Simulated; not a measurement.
Results of PBEsol (PAW) for fcc Ir.

Settings: plane-wave cutoff 520 eV, 18×18×18 k mesh, Fermi–Dirac smearing 0.1 eV, perturbation theory, force constants from a 6×6×6 q mesh, no spin polarisation, scalar-relativistic PAW data made under PBE.

Quasi-harmonic lattice constant against temperature at zero pressure (zero-point motion included); the last value is withheld.

```csv
T (K),lattice constant (Å)
300,3.8376
400,3.8400
500,3.8426
600,3.8452
700,3.8479
800,?
```

### Question
Fit a straight line to the rows shown and predict the value at 800 K, and give the mean linear expansion coefficient over the rows shown.

### Answer
Means: 500 K and 3.84266 Å. Σ(T − T̄)(y − ȳ) = 2.5800 and Σ(T − T̄)² = 100000, so the slope is 2.58e-05 Å/K. Divided by the mean, α = 6.7 × 10⁻⁶/K. At 800 K: 3.84266 + (2.58e-05) × 300 = 3.8504 Å. The run gives 3.8507 Å.

At 300 K the run's own coefficient is 6.3 × 10⁻⁶/K.

Anharmonicity beyond the change of volume is left out; the electrons' thermal share is included.
